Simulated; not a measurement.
Results of PBEsol (PAW) for tetragonal perovskite KNbO3 (high-temperature phase).

Numerical settings: plane-wave cutoff 520 eV, 8×8×8 k mesh, Fermi–Dirac smearing 0.01 eV, no spin polarisation, scalar-relativistic PAW data made under PBE.

Cell (relaxed at this level):

Space group P4mm (No. 99); a = b = 3.9696 Å, c = 4.0672 Å, α = β = γ = 90.00°

| atom | site | symmetry | x | y | z |
|---|---|---|---|---|---|
| K | 1b | 4mm | 0.5000 | 0.5000 | 0.4994 |
| Nb | 1a | 4mm | 0.0000 | 0.0000 | 0.0144 |
| O | 2c | 2mm. | 0.0000 | 0.5000 | 0.9748 |
| O | 1a | 4mm | 0.0000 | 0.0000 | 0.4715 |

Q: Give the computed band gap, smallest direct gap on the k points sampled and direct gap at Γ.

A: 
* **band gap**: 1.57 eV
* **smallest direct gap on the k points sampled**: 2.43 eV
* **direct gap at Γ**: 2.44 eV

Note: held by symmetry at 0 K, a high-temperature phase can be a saddle point.

Spin–orbit coupling is not included.

Static lattice: no zero-point or thermal effects.

The program is an electronic-structure code.
